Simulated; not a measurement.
Mulliken charges of C3H5N (`CC1C=N1`) from PBE/def2-TZVPP (PBE0-D4/def2-TZVP geometry).

```
atom   x (Å)   y (Å)   z (Å)  charge (e)
  C1  -0.375   1.038   0.046      -0.216
  C2   0.323  -0.206  -0.416      -0.009
  C3   0.413  -1.404   0.384      -0.086
  N4  -0.474  -1.506  -0.489      -0.152
  H5  -0.921   1.506  -0.778       0.084
  H6  -1.087   0.814   0.842       0.076
  H7   0.344   1.770   0.427       0.076
  H8   1.036  -0.070  -1.227       0.077
  H9   0.828  -1.991   1.194       0.149
```

Problem. By hand: the dipole of these point charges (1 e Å = 4.8032 D).

Solution. Σ q r = (0.184, 0.148, 0.150) e Å, of length 0.280 e Å = 1.34 D.

Problem. How does the dipole of the full density compare? (An estimate is asked.)

Solution. Computed: (0.300, 0.165, 0.261) e Å, 2.07 D; the point charges give 0.65 times that, at 10° from its direction.

Point charges leave out the atoms' own dipoles, such as those of lone pairs, and Mulliken's split depends on the basis, so the two needn't agree.

Wall times of runs on this molecule (9 atoms): PBE0-D4/def2-TZVPP single point, 2.6 s; PBE0-D4/def2-TZVP relaxation, 18 s; PBE0-D4/def2-TZVP vibrational analysis, 97 s. They ran on 2 threads of Arm Neoverse V1. The hosts were shared, so the times are rough. The program was a development build.
